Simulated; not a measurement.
# 1T (CdI2-type) HfTe2: band gap by level of theory

No measured value is used here.

| level (code) | value (eV) | cell (Å³/atom) |
|---|---|---|
| LDA | 0.00 | 27.65 |
| BLYP | 0.00 | 30.06 |
| PBEsol | 0.00 | 28.74 |
| PBEsol+SOC | 0.00 | 28.67 |
| PBEsol-D3(BJ) | 0.00 | 26.48 |
| rVV10 | 0.00 | 31.38 |
| PBE0 | 0.72 | 32.96 |

Computed values are for a static lattice. Levels without +SOC have no spin–orbit coupling; where heavier elements are present it shifts gaps, mostly down, and can invert bands. A gap of zero means that the bands touch or overlap; how far they overlap is not shown.  LDA: LDA has no dispersion term either, though it tends to give short spacings of layers, chains or molecules. LDA, PBEsol, PBEsol+SOC, PBEsol-D3(BJ), rVV10, PBE0: the relaxation could not lower the start's symmetry, so the cell can be a saddle point above a distorted one. PBEsol, PBEsol+SOC, PBE0: the cell comes from a level without a dispersion term, which matters for the spacing of layers, chains or molecules. PBE0: the gap is read on the k mesh or supercell of the run alone and can be too large. Values are at the level's own equilibrium cell; BLYP at a fixed cell, not relaxed at this level and not confirmed as the measured one. Cutoffs and k meshes differ between the levels. The program's density-functional and Hartree–Fock values are scalar-relativistic unless marked +SOC, with PAW data made under PBE.

The program is a first-principles code.
